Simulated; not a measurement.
Program: an electronic-structure code.

Input file:

```yaml
crystal:
  periodic: [false, false, false]
  atoms:
    - { symbol: Al, position_ang: [0.073897, 0.235413, 0.01433] }
    - { symbol: C, position_ang: [0.029417, -0.082163, 1.942413] }
    - { symbol: H, position_ang: [-0.769025, -0.796196, 2.208396] }
    - { symbol: H, position_ang: [0.978619, -0.480526, 2.335799] }
    - { symbol: H, position_ang: [-0.193795, 0.849932, 2.490303] }
    - { symbol: "N", position_ang: [1.546747, -0.100262, -0.918538] }
    - { symbol: H, position_ang: [2.415787, -0.464335, -0.543317] }
    - { symbol: H, position_ang: [1.640142, 0.041029, -1.91851] }
    - { symbol: H, position_ang: [-1.166688, 0.797109, -0.809377] }
basis:
  gaussian: { orbitals: def2-SVP }
hamiltonian:
  xc: pbe0
  dispersion: d4
md:
  timestep: 4.0
  n_steps: 25
  ensemble: nve
  temperature: 1500.0
  initial_velocities: maxwell_boltzmann
  seed: 287377
  friction: 0.01
```

Command:

```bash
$ dft run input.yaml --threads 1 --pin off --max-ram 2048MiB --backend cpu --events-out ev --progress --plain --runs-dir out
```

Q: What does the program answer?

A: The input was rejected before any iteration.

```
Error: invalid value for `md.friction`: only applies to ensemble: nvt_langevin or npt_langevin — drop it or switch ensemble
```

Timing: the PBE0-D4/def2-SVP dynamics run behind this (9 atoms in its input) lasted 0.04 s of wall time on one thread of Intel Xeon Platinum 8375C (Ice Lake). The host was shared with other jobs. The program was a development build.
